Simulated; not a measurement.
# U-r2SCAN0/6-31G(d) (spherical functions) run of SiH3 (silyl radical)

What is the vertical ionisation energy of SiH3 (silyl radical) at U-r2SCAN0/6-31G* (spherical functions)? 

Program for the calculation: unnamed code.

61 further runs of the same task are left out: 61 set aside as unsound or not needed.

## 1. The system as given

SiH3 has 4 atoms, charge 0, and is taken as a doublet. SMILES: `[SiH3]`. Geometry: relaxed at GFN2-xTB.

Bond lengths: Si1–H2 1.449 Å, Si1–H3 1.449 Å, Si1–H4 1.448 Å. Angles: H2–Si1–H3 115.4°, H2–Si1–H4 115.4°, H3–Si1–H4 115.3°.

## 2. A single-point energy at U-r2SCAN0/6-31G(d) (spherical functions)

Input file job.yaml:

```yaml
crystal:
  periodic: [false, false, false]
  atoms:
    - {symbol: Si, position_ang: [0.206560, -0.018900, -0.115090]}
    - {symbol: H, position_ang: [0.587110, 0.661780, 1.105640]}
    - {symbol: H, position_ang: [-0.194960, -1.401590, 0.043390]}
    - {symbol: H, position_ang: [-0.598710, 0.758710, -1.033940]}
basis:
  gaussian: {orbitals: 6-31G_st_-spherical.json}
magnetization: {spin_polarized: true, initial_magnetization: 1}
hamiltonian: {xc: {name: r2SCAN0}}
accuracy: high
```

The basis set 6-31G* is read from a file made from the Basis Set Exchange's data (not shown).

On the command line:

```sh
$ dft run job.yaml --threads 1 --pin off --max-ram 2610MiB --events-out events.jsonl --progress --plain --runs-dir runs
```

Standard output:

```text
Warning: RAYON_NUM_THREADS=1 ignored (pool sized by the plan → 1); use --threads N
Functional definition: r2SCAN0
  name "r2SCAN0"
  parameter a = 0.25
  parameter k0 = 0.174
  parameter k1 = 0.065
  parameter a1 = 4.9479
  exchange = (1 - a)*r2scan_x(k0 = k0, k1 = k1, a1 = a1) + a*exact_x
  correlation = r2scan_c
451 factors; integrals over basis functions are off by at most 3.5e-9 eV
mean field evaluation 1: about -7922.9609 eV, gradient 3.9e0 eV
mean field evaluation 2: about -7923.1048 eV, gradient 1.1e0 eV
mean field evaluation 4: about -7923.2007 eV, gradient 4.6e-1 eV
mean field evaluation 8: about -7923.2029 eV, gradient 6.9e-3 eV
mean field evaluation 16: about -7923.2029 eV, gradient 2.6e-6 eV
mean field -7923.20291619 eV, -291.1723366302 hartree, gradient 6.4e-8 eV, S^2 0.755140; 0 other end points of the search recorded, 0 dependent functions left out
reference -7923.20291777 eV, -291.1723366881 hartree; 9, 8 occupied and 15, 16 virtual orbitals, 451 factors
Total energy: -7923.20291777 eV, -291.1723366881 hartree
```

Run time: 3 s. Hardware: 1 thread of Arm Neoverse V2, shared host; peak memory 0.17 GiB.

## 3. The singlet cation at the same level

Input file run.yaml:

```yaml
crystal:
  periodic: [false, false, false]
  atoms:
    - symbol: Si
      position_ang: [0.206560, -0.018900, -0.115090]
    - symbol: H
      position_ang: [0.587110, 0.661780, 1.105640]
    - symbol: H
      position_ang: [-0.194960, -1.401590, 0.043390]
    - symbol: H
      position_ang: [-0.598710, 0.758710, -1.033940]
basis:
  gaussian: {orbitals: 6-31G_st_-spherical.json}
total_charge: 1
hamiltonian: {xc: {name: r2SCAN0}}
accuracy: high
```

The basis set 6-31G* is read from a file made from the Basis Set Exchange's data (not shown).

On the command line:

```sh
$ dft run run.yaml --threads 1 --pin off --max-ram 2610MiB --events-out events.jsonl --progress --plain --runs-dir runs
```

Standard output:

```text
Warning: RAYON_NUM_THREADS=1 ignored (pool sized by the plan → 1); use --threads N
Functional definition: r2SCAN0
  name "r2SCAN0"
  parameter a = 0.25
  parameter k0 = 0.174
  parameter k1 = 0.065
  parameter a1 = 4.9479
  exchange = (1 - a)*r2scan_x(k0 = k0, k1 = k1, a1 = a1) + a*exact_x
  correlation = r2scan_c
451 factors; integrals over basis functions are off by at most 3.5e-9 eV
mean field evaluation 1: about -7914.3291 eV, gradient 7.6e0 eV
mean field evaluation 2: about -7914.5545 eV, gradient 2.1e0 eV
mean field evaluation 4: about -7914.5725 eV, gradient 2.1e-1 eV
mean field evaluation 8: about -7914.5675 eV, gradient 2.2e-3 eV
mean field evaluation 16: about -7914.5675 eV, gradient 7.8e-9 eV
mean field -7914.56748326 eV, -290.8549903232 hartree, gradient 7.9e-9 eV, S^2 0.000000; 0 other end points of the search recorded, 0 dependent functions left out
reference -7914.56748375 eV, -290.8549903412 hartree; 8, 8 occupied and 16, 16 virtual orbitals, 451 factors
Total energy: -7914.56748375 eV, -290.8549903412 hartree
```

Run time: 1.6 s. Hardware: 1 thread of Arm Neoverse V2, shared host; peak memory 0.11 GiB.

## 4. Outcome

Level: U-r2SCAN0/6-31G* (spherical functions).

```
                                          quantity          value
                        doublet SiH3: total energy  -291.17234 Eh
                                doublet SiH3: ⟨S²⟩          0.755
                      singlet cation: total energy  -290.85499 Eh
vertical ionisation energy (to the singlet cation)       8.635 eV
```

In words: The vertical ionisation energy comes to 8.64 eV (199 kcal/mol). Only the singlet of the ionised species was computed; a triplet could lie lower.
